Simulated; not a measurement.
## Loss of CH4: C3H5O → C2HO + CH4

Species: C3H5O `[CH2]OC=C`, doublet; C2HO (ethynyloxy radical) `C#C[O]`, doublet; CH4 (methane) `C`, singlet. 

Shapes, held fixed at every level: PBE0-D4/def2-TZVP. Flexible molecules stand in one conformer, not always the lowest. Programs: an electronic-structure code. The zero-point and thermal change to 298 K, harmonic and unscaled (PBE0-D4/def2-TZVP), is -12.2 kJ/mol.

Estimate ΔH(298 K) of this reaction.

The highest level, CCSD(T)/CBS estimate, gives ΔH(298 K) = +17.0 kJ/mol; the levels span -0.7 to +22.2. They disagree on the sign: 7 of 8 are positive. The column of differences is taken from that level and isn't an error. No measured value is set beside it here. Spin contamination: C2HO (⟨S²⟩ up to 0.81). Open shells run unrestricted unless RO is named. The CBS estimate extrapolates MP2 from def2-TZVPP and def2-QZVPP and adds CCSD(T) − MP2 in the triple-zeta set, cores frozen. Core time is wall time times threads, on shared x86 and Arm servers, and rough.

```tsv
level	kind	ΔH(298 K) (kJ/mol)	less CCSD(T)/CBS estimate	core time (sum over the molecules)
r2SCAN-D4/def2-TZVPP	meta-GGA	+4.3	-12.7	32 s
B3LYP-D4/def2-TZVPP	global hybrid	+5.0	-12.0	18 s
PBE0-D4/def2-TZVPP	global hybrid	+22.2	+5.2	16 s
wB97M-V/def2-TZVPP	range-separated hybrid	+12.8	-4.2	54 s
B2PLYP/def2-TZVPP	double hybrid	-0.7	-17.7	27 s
MP2/def2-SVP	perturbation theory	+9.1	-7.9	–
MP2/def2-TZVPP	perturbation theory	+12.7	-4.3	–
CCSD(T)/CBS estimate	coupled cluster or CI	+17.0	0.0	11 min
```

Timing: 24 of the runs behind this (inputs of 4 to 9 atoms) took 0.2 to 88 s of wall time each (median 3 s), on 2 to 4 threads (processor not recorded). For example: CCSD(T)/def2-SVP single point (3 runs), 0.2 to 6 s each; PBE0-D4/def2-TZVP vibrational analysis (3 runs), 1.7 to 86 s each. The times give a sense of scale, and aren't a controlled comparison. The program was a development build.
